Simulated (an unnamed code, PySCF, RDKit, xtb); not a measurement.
# Which structure has the formula C2H6O4?, part 2 of 2

Task: start from the formula C2H6O4, draw up candidate structures, narrow them down in stages, and characterise the one that lies lowest at 298.15 K.

xtb, the unnamed code and PySCF; isolated molecules.

## Step 11: c542a at CCSD(T)/def2-SVP

File input.yaml:

```yaml
crystal:
  periodic: [false, false, false]
  atoms:
    - {symbol: C, position_ang: [-3.474755, 1.184882, 0.927201]}
    - {symbol: C, position_ang: [-2.314013, 1.032479, -0.049274]}
    - {symbol: O, position_ang: [-3.014305, 0.964308, 2.235687]}
    - {symbol: O, position_ang: [-2.650443, 1.359624, -1.349665]}
    - {symbol: O, position_ang: [-1.266735, 1.862621, 0.336825]}
    - {symbol: O, position_ang: [-1.957520, -0.305763, 0.005716]}
    - {symbol: H, position_ang: [-2.701944, 0.050092, 2.257766]}
    - {symbol: H, position_ang: [-4.288228, 0.499819, 0.631338]}
    - {symbol: H, position_ang: [-3.850337, 2.217038, 0.873858]}
    - {symbol: H, position_ang: [-2.421514, 2.288520, -1.468276]}
    - {symbol: H, position_ang: [-1.283757, 1.862274, 1.306887]}
    - {symbol: H, position_ang: [-1.172755, -0.409068, -0.547943]}
basis:
  gaussian:
    orbitals: def2-SVP
correlation:
  method: ccsd_t
  frozen_orbitals: {O: 1, H: 0, C: 1}
```

The run is started by

```
$ dft run input.yaml --threads 2 --pin off --max-ram 4350MiB --events-out events.jsonl --progress --plain --runs-dir runs
```

The program printed, shortened:

```text
Warning: RAYON_NUM_THREADS=2 ignored (pool sized by the plan → 2); use --threads N
Functional definition: HF
  name "HF"
[...]
1120 factors; integrals over basis functions are off by at most 1.6e-3 eV
[...]
mean field -10296.62635142 eV, -378.3940391105 hartree, gradient 1.5e-6 eV, S^2 0.000000; 0 other end points of the search recorded, 0 dependent functions left out
6 core orbitals not correlated: weight in the atoms' cores, before any rotation towards them, 1.000 or more for the frozen orbitals, at most 0.000 for the correlated occupied ones
reference -10296.62635142 eV, -378.3940391105 hartree; 19, 19 occupied and 89, 89 virtual orbitals, 1120 factors
second order -27.75495805 eV of doubles, -0.00000000 eV of singles
cycle   1  -28.04833896 eV  change   -2.9e-1 eV  update   1.0e-1
[...]
cycle   9  -28.77880224 eV  change   -3.5e-7 eV  update   1.1e-5
perturbative correction -0.70893325 eV, -0.0260528165 hartree
Total energy: -10326.11408691 eV, -379.4776934025 hartree
```

Run time: 29 s. Hardware: 2 threads of Intel Xeon at 2.50GHz (Skylake/Cascade Lake), shared host; peak memory 0.7 GiB.

## Step 12: The ranking

Energies in kcal/mol from c542a; G adds the thermal terms to the CCSD(T)/def2-SVP + MP2/def2-TZVPP - MP2/def2-SVP energy. The columns left of the relaxed level are at the tight-binding geometries.

```tsv
label	SMILES	spin	GFN2-xTB	HF/STO-3G	r2SCAN-D4/def2-SVP	PBE0-D3(BJ)/def2-SVP	HF/def2-SVP	MP2/def2-SVP	CCSD(T)/def2-SVP + MP2/def2-TZVPP - MP2/def2-SVP	G	share at equilibrium	T1
c542a	OCC(O)(O)O	singlet	0.0	0.0	0.0	0.0	0.0	0.0	0.0	0.0	73.3 %	0.010
c863a	COC(O)(O)O	singlet	-9.6	-12.6	-2.8	-0.9	-4.1	-0.2	1.5	0.6	26.7 %	0.010
c579b	OC(O)C(O)O	singlet	7.7	7.0	4.5	5.4	6.8	6.0	4.9	5.7	< 0.1 %	0.011
```

Lowest found: c542a, `OCC(O)(O)O`, a singlet of point group C1. Bond lengths: C1–C2 1.524 Å, C1–O3 1.405 Å, C2–O4 1.382 Å, C2–O5 1.391 Å, C2–O6 1.386 Å, O3–H7 0.966 Å, C1–H8 1.104 Å, C1–H9 1.100 Å, O4–H10 0.964 Å, O5–H11 0.970 Å, O6–H12 0.966 Å. Some angles: C1–C2–O4 113.2°, C1–C2–O5 109.6°, C1–C2–O6 105.5°, O4–C2–O5 107.6°, O4–C2–O6 109.2°, O5–C2–O6 111.8°, C2–C1–O3 109.4°, C2–C1–H8 109.1°, C2–C1–H9 108.8°, O3–C1–H8 113.2°.

```xyz
12

C    -3.4748    1.1849    0.9272
C    -2.3140    1.0325   -0.0493
O    -3.0143    0.9643    2.2357
O    -2.6504    1.3596   -1.3497
O    -1.2667    1.8626    0.3368
O    -1.9575   -0.3058    0.0057
H    -2.7019    0.0501    2.2578
H    -4.2882    0.4998    0.6313
H    -3.8503    2.2170    0.8739
H    -2.4215    2.2885   -1.4683
H    -1.2838    1.8623    1.3069
H    -1.1728   -0.4091   -0.5479
```

## Step 13: Density, orbitals and dipole (PBE0/def2-SVPD)

File input.yaml:

```yaml
crystal:
  periodic: [false, false, false]
  atoms:
    - symbol: C
      position_ang: [-3.474755, 1.184882, 0.927201]
    - symbol: C
      position_ang: [-2.314013, 1.032479, -0.049274]
    - symbol: O
      position_ang: [-3.014305, 0.964308, 2.235687]
    - symbol: O
      position_ang: [-2.650443, 1.359624, -1.349665]
    - symbol: O
      position_ang: [-1.266735, 1.862621, 0.336825]
    - symbol: O
      position_ang: [-1.957520, -0.305763, 0.005716]
    - symbol: H
      position_ang: [-2.701944, 0.050092, 2.257766]
    - symbol: H
      position_ang: [-4.288228, 0.499819, 0.631338]
    - symbol: H
      position_ang: [-3.850337, 2.217038, 0.873858]
    - symbol: H
      position_ang: [-2.421514, 2.288520, -1.468276]
    - symbol: H
      position_ang: [-1.283757, 1.862274, 1.306887]
    - symbol: H
      position_ang: [-1.172755, -0.409068, -0.547943]
basis:
  gaussian: {orbitals: def2-SVPD}
hamiltonian: {xc: {name: PBE0}}
output: {forces: true, orbitals: {seedname: orbitals}}
```

The run is started by

```
$ dft run input.yaml --threads 2 --pin off --max-ram 4350MiB --events-out events.jsonl --progress --plain --runs-dir runs
```

The program printed, shortened:

```text
Warning: RAYON_NUM_THREADS=2 ignored (pool sized by the plan → 2); use --threads N
Functional definition: PBE0
  name "PBE0"
[...]
1462 factors; their error is unknown
[...]
mean field -10342.28152294 eV, -380.0718357179 hartree, gradient 3.4e-5 eV, S^2 0.000000; 0 other end points of the search recorded, 0 dependent functions left out
[...]
reference -10342.28156126 eV, -380.0718371262 hartree; 25, 25 occupied and 155, 155 virtual orbitals, 1462 factors
Total energy: -10342.28156126 eV, -380.0718371262 hartree
Atom 0 at    -3.474755     1.184882     0.927201 Å, force    -0.274760     0.173578    -0.137819 eV/Å
Atom 1 at    -2.314013     1.032479    -0.049274 Å, force    -0.104121    -0.076348     0.071535 eV/Å
Atom 2 at    -3.014305     0.964308     2.235687 Å, force     0.011793    -0.223572    -0.014555 eV/Å
Atom 3 at    -2.650443     1.359624    -1.349665 Å, force     0.002702     0.158826    -0.046411 eV/Å
Atom 4 at    -1.266735     1.862621     0.336825 Å, force     0.059564     0.024162     0.144144 eV/Å
Atom 5 at    -1.957520    -0.305763     0.005716 Å, force     0.208995    -0.015870    -0.151201 eV/Å
Atom 6 at    -2.701944     0.050092     2.257766 Å, force    -0.022022     0.086804     0.158183 eV/Å
Atom 7 at    -4.288228     0.499819     0.631338 Å, force     0.077229     0.015592     0.060770 eV/Å
Atom 8 at    -3.850337     2.217038     0.873858 Å, force     0.024383    -0.058549     0.021222 eV/Å
Atom 9 at    -2.421514     2.288520    -1.468276 Å, force    -0.036795    -0.048172    -0.094059 eV/Å
Atom 10 at    -1.283757     1.862274     1.306887 Å, force     0.126492     0.075542    -0.078818 eV/Å
Atom 11 at    -1.172755    -0.409068    -0.547943 Å, force    -0.073459    -0.111993     0.067010 eV/Å
Dipole moment:     0.086632     0.046897     0.022688 e Å
```

Run time: 12 s. Hardware: 2 threads of Intel Xeon at 2.50GHz (Skylake/Cascade Lake), shared host; peak memory 0.47 GiB.

## Step 14: Frequencies after a tight-binding relaxation (GFN2-xTB)

File start.xyz:

```xyz
12
c542a
C     -3.474755     1.184882     0.927201
C     -2.314013     1.032479    -0.049274
O     -3.014305     0.964308     2.235687
O     -2.650443     1.359624    -1.349665
O     -1.266735     1.862621     0.336825
O     -1.957520    -0.305763     0.005716
H     -2.701944     0.050092     2.257766
H     -4.288228     0.499819     0.631338
H     -3.850337     2.217038     0.873858
H     -2.421514     2.288520    -1.468276
H     -1.283757     1.862274     1.306887
H     -1.172755    -0.409068    -0.547943
```

The run is started by

```
$ xtb start.xyz --gfn 2 --ohess tight
```

The program printed, shortened:

```text
* xtb version 6.7.1
[...]
          :  # basis functions                  30          :
[...]
          :  # electrons                        38          :
[...]
          :  Hamiltonian                  GFN2-xTB          :
[...]
          :  net charge                          0          :
          :  unpaired electrons                  0          :
[...]
   *** convergence criteria satisfied after 10 iterations ***
[...]
   *** GEOMETRY OPTIMIZATION CONVERGED AFTER 31 ITERATIONS ***
[...]
   *** convergence criteria satisfied after 3 iterations ***
[...]
         ::                     SUMMARY                     ::
         :::::::::::::::::::::::::::::::::::::::::::::::::::::
         :: total energy             -23.610056072176 Eh    ::
         :: gradient norm              0.000367838355 Eh/a0 ::
         :: HOMO-LUMO gap             12.256382687788 eV    ::
         ::.................................................::
         :: SCC energy               -23.752201351824 Eh    ::
         :: -> isotropic ES            0.100805106478 Eh    ::
         :: -> anisotropic ES         -0.006333118699 Eh    ::
         :: -> anisotropic XC         -0.008332222325 Eh    ::
         :: -> dispersion             -0.005842389355 Eh    ::
         :: repulsion energy           0.142145279648 Eh    ::
         :: add. restraining           0.000000000000 Eh    ::
         :: total charge               0.000000000000 e     ::
         :::::::::::::::::::::::::::::::::::::::::::::::::::::
[...]
        19        2.0000           -0.4265134             -11.6060 (HOMO)
        20                          0.0239004               0.6504 (LUMO)
[...]
molecular dipole:
                 x           y           z       tot (Debye)
 q only:        0.403      -0.129      -0.118
   full:        0.650      -0.243      -0.231       1.858
molecular quadrupole (traceless):
[...]
          | TOTAL ENERGY              -23.610056072176 Eh   |
          | TOTAL ENTHALPY            -23.512844485951 Eh   |
          | TOTAL FREE ENERGY         -23.551448380502 Eh   |
          | GRADIENT NORM               0.000367827362 Eh/α |
[...]
```

## Step 15: Electronic excitations (TD-B3LYP/def2-SVPD)

An in-house driver calls PySCF's response routines at TD-B3LYP/def2-SVPD; it has no typed input.

The program printed:

```text
coarse grid: 10240 points
cycle   1  E = -380.1504226863  dE =  1.005e+00  |g| = 1.157e+00  |ddm| = 6.097e+00
cycle   2  E = -379.8296695640  dE =  3.208e-01  |g| = 1.765e+00  |ddm| = 7.819e+00
cycle   3  E = -380.3913716730  dE = -5.617e-01  |g| = 8.453e-02  |ddm| = 4.346e+00
cycle   4  E = -380.3922868034  dE = -9.151e-04  |g| = 5.235e-02  |ddm| = 2.169e-01
cycle   5  E = -380.3927900781  dE = -5.033e-04  |g| = 1.155e-02  |ddm| = 6.850e-02
cycle   6  E = -380.3928118198  dE = -2.174e-05  |g| = 3.514e-03  |ddm| = 2.040e-02
cycle   7  E = -380.3928145309  dE = -2.711e-06  |g| = 4.172e-04  |ddm| = 9.613e-03
final grid: 99480 points
cycle   8  E = -380.4761505100  dE = -5.055e-05  |g| = 4.234e-03  |ddm| = 1.426e-01
cycle   9  E = -380.4761475054  dE =  3.005e-06  |g| = 5.811e-03  |ddm| = 3.051e-02
cycle  10  E = -380.4761542937  dE = -6.788e-06  |g| = 5.168e-04  |ddm| = 1.530e-02
cycle  11  E = -380.4761543343  dE = -4.057e-08  |g| = 2.286e-04  |ddm| = 1.034e-03
cycle  12  E = -380.4761543448  dE = -1.053e-08  |g| = 4.353e-05  |ddm| = 5.014e-04
cycle  13  E = -380.4761543451  dE = -2.949e-10  |g| = 1.785e-05  |ddm| = 9.677e-05
converged SCF energy = -380.4761543451

Static polarisability (au): isotropic 45.699, principal 43.638 45.380 48.079

Singlet excitations
state   eV       nm        f      main configurations
  1   6.9250    179.0   0.01438   H->L 0.97
  2   7.4560    166.3   0.01713   H-1->L 0.48, H->L+1 0.48
  3   7.4795    165.8   0.02345   H-1->L 0.49, H->L+1 0.47
  4   8.0832    153.4   0.01921   H->L+2 0.91
  5   8.1844    151.5   0.01258   H-1->L+1 0.84, H-2->L 0.09
  6   8.2349    150.6   0.00368   H->L+3 0.40, H-2->L 0.37, H-1->L+1 0.10
  7   8.3110    149.2   0.02602   H->L+3 0.48, H-2->L 0.41
  8   8.4729    146.3   0.01505   H-1->L+2 0.62, H-3->L 0.11, H->L+4 0.11

Triplet excitations (Tamm-Dancoff, eV): 6.7378 7.2360 7.2766
```

The roots found:

```tsv
excited state	energy (eV)	strength
1	6.925	0.0144
2	7.456	0.0171
3	7.479	0.0234
4	8.083	0.0192
5	8.184	0.0126
6	8.235	0.0037
7	8.311	0.0260
8	8.473	0.0150
```

## Step 16: NMR shieldings (GIAO PBE0/pcSseg-1)

An in-house driver calls PySCF's response routines at GIAO PBE0/pcSseg-1; it has no typed input.

The program printed:

```text
coarse grid: 10240 points
cycle   1  E = -379.9950448612  dE =  1.046e+00  |g| = 1.116e+00  |ddm| = 2.902e+00
cycle   2  E = -379.8265540500  dE =  1.685e-01  |g| = 1.508e+00  |ddm| = 1.507e+00
cycle   3  E = -380.2062382898  dE = -3.797e-01  |g| = 8.637e-02  |ddm| = 9.204e-01
cycle   4  E = -380.2074659671  dE = -1.228e-03  |g| = 4.047e-02  |ddm| = 8.709e-02
cycle   5  E = -380.2077729663  dE = -3.070e-04  |g| = 9.123e-03  |ddm| = 3.170e-02
cycle   6  E = -380.2077844670  dE = -1.150e-05  |g| = 3.477e-03  |ddm| = 6.909e-03
cycle   7  E = -380.2077866640  dE = -2.197e-06  |g| = 2.543e-04  |ddm| = 2.561e-03
final grid: 99480 points
cycle   8  E = -380.2831255537  dE = -3.004e-05  |g| = 1.237e-02  |ddm| = 2.163e-02
cycle   9  E = -380.2831013218  dE =  2.423e-05  |g| = 1.714e-02  |ddm| = 1.599e-02
cycle  10  E = -380.2831512383  dE = -4.992e-05  |g| = 5.140e-04  |ddm| = 9.442e-03
cycle  11  E = -380.2831512714  dE = -3.315e-08  |g| = 2.952e-04  |ddm| = 5.479e-04
cycle  12  E = -380.2831512865  dE = -1.514e-08  |g| = 4.255e-05  |ddm| = 2.091e-04
cycle  13  E = -380.2831512868  dE = -3.079e-10  |g| = 1.398e-05  |ddm| = 3.454e-05
converged SCF energy = -380.2831512868

GIAO shielding tensors (ppm)
atom      isotropic    diamagn.    paramagn.     s11        s22        s33       span
  0 C      113.936     246.127    -132.191     94.533    106.941    140.334     45.801
  1 C       76.664     228.964    -152.300     62.030     78.987     88.975     26.945
  2 O      307.784     393.513     -85.729    285.108    288.887    349.356     64.248
  3 O      235.425     388.157    -152.732    159.337    244.810    302.127    142.789
  4 O      227.167     396.735    -169.568    159.505    226.742    295.256    135.751
  5 O      219.667     396.675    -177.008    171.196    210.498    277.306    106.110
  6 H       30.267      33.099      -2.833     20.866     28.415     41.519     20.653
  7 H       27.514      26.520       0.994     23.742     27.265     31.535      7.793
  8 H       28.230      26.682       1.548     24.230     28.194     32.264      8.035
  9 H       29.692      31.234      -1.542     21.904     26.178     40.993     19.090
 10 H       27.261      33.536      -6.276     18.124     26.644     37.013     18.889
 11 H       29.743      35.544      -5.801     23.497     25.774     39.957     16.460
```

Isotropic shieldings, averaged over atoms that the bond graph makes equivalent (absolute, not shifts):

```tsv
atoms	shielding (ppm)
C1	113.9
C2	76.7
O3	307.8
O4, O5, O6	227.4
H7	30.27
H8, H9	27.87
H10, H11, H12	28.90
```

## Step 17: The cation at the same geometry (PBE0/def2-SVPD)

File input.yaml:

```yaml
crystal:
  periodic: [false, false, false]
  atoms:
    - {symbol: C, position_ang: [-3.474755, 1.184882, 0.927201]}
    - {symbol: C, position_ang: [-2.314013, 1.032479, -0.049274]}
    - {symbol: O, position_ang: [-3.014305, 0.964308, 2.235687]}
    - {symbol: O, position_ang: [-2.650443, 1.359624, -1.349665]}
    - {symbol: O, position_ang: [-1.266735, 1.862621, 0.336825]}
    - {symbol: O, position_ang: [-1.957520, -0.305763, 0.005716]}
    - {symbol: H, position_ang: [-2.701944, 0.050092, 2.257766]}
    - {symbol: H, position_ang: [-4.288228, 0.499819, 0.631338]}
    - {symbol: H, position_ang: [-3.850337, 2.217038, 0.873858]}
    - {symbol: H, position_ang: [-2.421514, 2.288520, -1.468276]}
    - {symbol: H, position_ang: [-1.283757, 1.862274, 1.306887]}
    - {symbol: H, position_ang: [-1.172755, -0.409068, -0.547943]}
basis:
  gaussian:
    orbitals: def2-SVPD
total_charge: 1
magnetization:
  spin_polarized: true
  initial_magnetization: 1
hamiltonian:
  xc: {name: PBE0}
```

The run is started by

```
$ dft run input.yaml --threads 2 --pin off --max-ram 4350MiB --events-out events.jsonl --progress --plain --runs-dir runs
```

The program printed:

```text
Warning: RAYON_NUM_THREADS=2 ignored (pool sized by the plan → 2); use --threads N
Functional definition: PBE0
  name "PBE0"
  parameter a = 0.25
  parameter kappa = 0.804
  parameter beta = 0.06672455060314922
  exchange = (1 - a)*pbe_x(kappa = kappa, mu = beta*pi^2/3) + a*exact_x
  correlation = pbe_c(beta = beta)
1462 factors; their error is unknown
mean field evaluation 1: about -10319.2154 eV, gradient 6.0e1 eV
mean field evaluation 2: about -10303.5962 eV, gradient 8.6e1 eV
mean field evaluation 4: about -10331.6160 eV, gradient 8.7e0 eV
mean field evaluation 8: about -10331.9204 eV, gradient 9.0e-1 eV
mean field evaluation 16: about -10331.9091 eV, gradient 3.4e-2 eV
mean field evaluation 32: about -10331.9092 eV, gradient 3.1e-5 eV
mean field -10331.90915513 eV, -379.6906582315 hartree, gradient 1.8e-5 eV, S^2 0.755397; 2 other end points of the search recorded, 0 dependent functions left out
reference -10331.90919518 eV, -379.6906597031 hartree; 25, 24 occupied and 155, 156 virtual orbitals, 1462 factors
Total energy: -10331.90919518 eV, -379.6906597031 hartree
```

Run time: 25 s. Hardware: 2 threads of Intel Xeon at 2.50GHz (Skylake/Cascade Lake), shared host; peak memory 0.59 GiB.

Difference from the parent: 10.37 eV.

## Step 18: The anion at the same geometry (PBE0/def2-SVPD)

input.yaml: that of step 17 with these lines changed.

```diff
@@ -1 +1,3 @@
+basis:
+  gaussian: {orbitals: def2-SVPD}
 crystal:
@@ -15,10 +17,5 @@
     - {symbol: H, position_ang: [-1.172755, -0.409068, -0.547943]}
-basis:
-  gaussian:
-    orbitals: def2-SVPD
-total_charge: 1
-magnetization:
-  spin_polarized: true
-  initial_magnetization: 1
-hamiltonian:
-  xc: {name: PBE0}
+total_charge: -1
+magnetization: {spin_polarized: true, initial_magnetization: 1}
+hamiltonian: {xc: {name: PBE0}}
+scf: {lower_state_search: off}
```

The run is started by

```
$ dft run input.yaml --threads 2 --pin off --max-ram 4350MiB --events-out events.jsonl --progress --plain --runs-dir runs
```

The program printed, shortened:

```text
Warning: RAYON_NUM_THREADS=2 ignored (pool sized by the plan → 2); use --threads N
Functional definition: PBE0
  name "PBE0"
[...]
1462 factors; their error is unknown
[...]
mean field -10340.89022680 eV, -380.0207065277 hartree, gradient 2.8e-6 eV, S^2 0.750378; 0 other end points of the search recorded, 0 dependent functions left out
reference -10340.89026005 eV, -380.0207077498 hartree; 26, 25 occupied and 154, 155 virtual orbitals, 1462 factors
Total energy: -10340.89026005 eV, -380.0207077498 hartree
Checks for a lower state left out: stability, starts, cluster_reference, orbital_swaps, neighbouring_geometries, increment
```

Wall time 13 s (2 threads of Intel Xeon at 2.50GHz (Skylake/Cascade Lake), shared host); peak memory 0.53 GiB.

Parent less the species with the added electron: -1.39 eV. The extra electron isn't bound at this geometry, so the number measures the basis, not the molecule.

## Step 19: The triplet at the same geometry (PBE0/def2-SVPD)

input.yaml: that of step 18 with these lines changed.

```diff
@@ -1,3 +1 @@
-basis:
-  gaussian: {orbitals: def2-SVPD}
 crystal:
@@ -17,5 +15,9 @@
     - {symbol: H, position_ang: [-1.172755, -0.409068, -0.547943]}
-total_charge: -1
-magnetization: {spin_polarized: true, initial_magnetization: 1}
-hamiltonian: {xc: {name: PBE0}}
-scf: {lower_state_search: off}
+basis:
+  gaussian:
+    orbitals: def2-SVPD
+magnetization:
+  spin_polarized: true
+  initial_magnetization: 2
+hamiltonian:
+  xc: {name: PBE0}
```

The run is started by

```
$ dft run input.yaml --threads 2 --pin off --max-ram 4350MiB --events-out events.jsonl --progress --plain --runs-dir runs
```

The program printed:

```text
Warning: RAYON_NUM_THREADS=2 ignored (pool sized by the plan → 2); use --threads N
Functional definition: PBE0
  name "PBE0"
  parameter a = 0.25
  parameter kappa = 0.804
  parameter beta = 0.06672455060314922
  exchange = (1 - a)*pbe_x(kappa = kappa, mu = beta*pi^2/3) + a*exact_x
  correlation = pbe_c(beta = beta)
1462 factors; their error is unknown
mean field evaluation 1: about -10326.9441 eV, gradient 4.7e1 eV
mean field evaluation 2: about -10320.7251 eV, gradient 6.4e1 eV
mean field evaluation 4: about -10334.8988 eV, gradient 7.9e0 eV
mean field evaluation 8: about -10335.1695 eV, gradient 3.0e-1 eV
mean field evaluation 16: about -10335.1507 eV, gradient 2.0e-2 eV
mean field evaluation 32: about -10333.7759 eV, gradient 8.9e0 eV
mean field -10335.15067612 eV, -379.8097819306 hartree, gradient 2.4e-5 eV, S^2 2.005380; 7 other end points of the search recorded, 0 dependent functions left out
reference -10335.15071505 eV, -379.8097833615 hartree; 26, 24 occupied and 154, 156 virtual orbitals, 1462 factors
Total energy: -10335.15071505 eV, -379.8097833615 hartree
```

Wall time 36 s (2 threads of Intel Xeon at 2.50GHz (Skylake/Cascade Lake), shared host); peak memory 0.6 GiB.

It lies 7.13 eV above the singlet.

## Step 20: Results

What follows sums up all 2 parts.

| quantity | value |
| --- | --- |
| lowest structure found | OCC(O)(O)O, singlet, C1 |
| next finalist | COC(O)(O)O, singlet, 0.6 kcal/mol higher in G |
| share at equilibrium, among the finalists | 73.3 % |
| funnel | 9 starts, 9 minima at GFN2-xTB, 9 screening runs, 6 relaxed, 3 ranked |
| harmonic wavenumbers, lowest and highest (PBE0-D3(BJ)/def2-SVP) | 140 and 3887 cm⁻¹ |
| rotational constants, same geometry | 0.1795, 0.09717, 0.09546 cm⁻¹ |
| dipole moment (PBE0/def2-SVPD) | 0.49 D |
| HOMO energy (PBE0/def2-SVPD) | -8.17 eV |
| LUMO energy (PBE0/def2-SVPD) | 0.26 eV |
| HOMO–LUMO gap (PBE0/def2-SVPD) | 8.43 eV |
| lowest excitation (TD-B3LYP/def2-SVPD) | 6.92 eV (f = 0.014) |
| strongest of the states computed, same level | 8.31 eV (f = 0.026) |
| lowest triplet excitation, same level, Tamm-Dancoff | 6.74 eV |
| vertical ionisation energy | 10.37 eV |
| vertical electron affinity | -1.39 eV (unbound: the value depends on the basis) |
| vertical triplet less singlet | +7.13 eV |

The search ends on `OCC(O)(O)O`. Its margin of 0.6 kcal/mol is inside the likely error of CCSD(T)/def2-SVP + MP2/def2-TZVPP - MP2/def2-SVP with harmonic terms (about 1.5 kcal/mol), so the order of the first two is not settled. GFN2-xTB, HF/STO-3G, r2SCAN-D4/def2-SVP, PBE0-D3(BJ)/def2-SVP, HF/def2-SVP and MP2/def2-SVP favour the singlet COC(O)(O)O. 3 minima inside the window were never screened. The search is not exhaustive (a finite list of starts, one conformer a finalist), so a lower isomer can't be ruled out. Patterns outside the rules of the enumeration were met only by chance.
